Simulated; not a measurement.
The input, for the program:

```yaml
crystal:
  periodic: [false, false, false]
  atoms:
    - {symbol: Ge, position_ang: [0.000000, -0.020660, 0.000000]}
    - {symbol: H, position_ang: [0.000000, 0.744460, -1.349862]}
    - {symbol: H, position_ang: [0.000000, 0.744460, 1.349862]}
basis:
  gaussian: {orbitals: STO-3G}
total_charge: 1
magnetization: {spin_polarized: false, initial_magnetization: 1}
hamiltonian: {xc: {name: B3LYP}}
correlation: {method: ccsdt_q_b, electrons: outside_noble_gas}
```

```sh
$ dft run in.yaml --threads 1 --pin off --events-out ev --progress --plain --max-ram 2393MiB
```

Output:

```
227 factors; integrals over basis functions are off by at most 3.6e-8 eV
mean field evaluation 1: about -55884.6983 eV, gradient 2.8e1 eV
mean field evaluation 2: about -55884.6916 eV, gradient 2.8e1 eV
mean field evaluation 4: about -55888.8803 eV, gradient 4.2e0 eV
mean field evaluation 8: about -55888.9523 eV, gradient 1.7e-1 eV
mean field evaluation 16: about -55888.9525 eV, gradient 2.4e-6 eV
mean field -55888.95245021 eV, -2053.8811196526 hartree, gradient 2.3e-6 eV, S^2 0.750000; 0 other end points of the search recorded, 0 dependent functions left out
14 core orbitals not correlated: weight in the atoms' cores, before any rotation towards them, 0.937 or more for the frozen orbitals, at most 0.006 for the correlated occupied ones
reference -55854.04375329 eV, -2052.5982487029 hartree; 3, 2 occupied and 3, 4 virtual orbitals, 227 factors
second order -0.66856160 eV of doubles, -0.06717429 eV of singles
cycle   1  -0.97607154 eV  change   -2.4e-1 eV  update   4.6e-2
cycle   2  -1.12909165 eV  change   -1.5e-1 eV  update   2.0e-2
cycle   3  -1.13706769 eV  change   -8.0e-3 eV  update   3.6e-3
cycle   4  -1.13865432 eV  change   -1.6e-3 eV  update   8.7e-4
cycle   5  -1.13831576 eV  change    3.4e-4 eV  update   2.5e-4
cycle   6  -1.13841568 eV  change   -1.0e-4 eV  update   8.1e-5
cycle   7  -1.13842840 eV  change   -1.3e-5 eV  update   1.5e-5
cycle   8  -1.13842722 eV  change    1.2e-6 eV  update   4.3e-6
cycle   9  -1.13842933 eV  change   -2.1e-6 eV  update   1.5e-6
cycle  10  -1.13842835 eV  change    9.8e-7 eV  update   3.5e-7
cycle  11  -1.13842827 eV  change    7.4e-8 eV  update   1.3e-7
perturbative correction -0.00017581 eV, -0.0000064609 hartree
Total energy: -55855.18235738 eV, -2052.6400916312 hartree
```

Ran on 1 thread of AMD EPYC, shared host: 4.7 s wall, 0.09 GiB peak host memory.
